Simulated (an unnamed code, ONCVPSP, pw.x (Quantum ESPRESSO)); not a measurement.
Equation-of-state test of one ONCV potential (Ce)

ONCVPSP 4.0.1.1 (patched build) input, shortened (lines: element, Z, core and valence counts, functional; n l f; lmax; l rc ep ncon nbas qcut; lloc lpopt rc5 dvloc0; l nproj debl; icmod fcfact rcfact), PBE, scalar-relativistic:

```
  Ce 58.00    9    5        4      upf
    1    0    2.00
    2    0    2.00
    2    1    6.00
    3    0    2.00
    3    1    6.00
    3    2   10.00
    4    0    2.00
    4    1    6.00
    4    2   10.00
    4    3    1.00
    5    0    2.00
    5    1    6.00
    5    2    1.50
    6    0    1.50
    3
    0    2.55    0.00    5    9    5.40
    1    1.80    0.00    4    7    4.60
    2    3.40    0.00    5   10    2.70
    3    1.65    0.00    3    8   11.70
    4    5    1.40    0.00
    0    2    3.90
    1    3    3.00
    2    2    3.00
    3    1    2.20
    3    2.25    1.25
```

Crystal test: fcc Ce in pw.x 7.5, no spin, 12³ k-points, Fermi–Dirac smearing 0.01 Ry, cutoffs 135/540 Ry. The reference is all-electron LAPW (unnamed code) with the same functional, mesh and smearing; V0 and B0 come from Birch–Murnaghan fits to the pressures at five volumes. Errors are pseudo minus all-electron; Δ is the rms difference of the E(V) curves that follow from these fits, minima aligned, over ±6 % about the mean V0. Mesh and smearing are coarse, so the numbers serve the comparison and aren't converged zero-temperature values; the lattice is a test structure that the element need not adopt. Spin polarisation and strong correlation are left out, which matters for this element.

All-electron: a0 = 4.776 Å (V0 = 27.24 Å³/atom), B0 = 32.0 GPa.

Task: How far does the potential miss the all-electron equation of state?

Result: mean pressure error (GPa): +0.23; a0 (Å): 4.790; a0 error (%): +0.28; B0 error (%): -9.5; Δ (meV/atom): 1.5. The largest radius (3.40 bohr) exceeds half the bond length (3.19 bohr), so the spheres overlap, which is one possible source of error among others. The generator flags a localised state at positive energy (s at 6 eV). 

```
V (Å³/atom)  P all-electron (GPa)  P pseudo (GPa)
     25.761                  2.03            2.15
     26.439                  1.02            1.20
     27.117                  0.15            0.39
     27.795                 -0.61           -0.34
     28.473                 -1.28           -0.96
```

Task: At the middle volume, how do free energy and pressure move when the wave cutoff is lowered (ecutrho kept at four times it)?

Result:

```
cutoff (Ry)  shift of F (meV/atom)  shift of P (GPa)
         61                +2982.6            -18.18
         81                 +614.2            -23.78
```

The run at the middle volume (72 k-points, 13 iterations) took about 2.8 min on one core of a shared host (Intel(R) Xeon(R) Platinum 8259CL CPU @ 2.50GHz, 32 threads, 124 GiB, load 26).
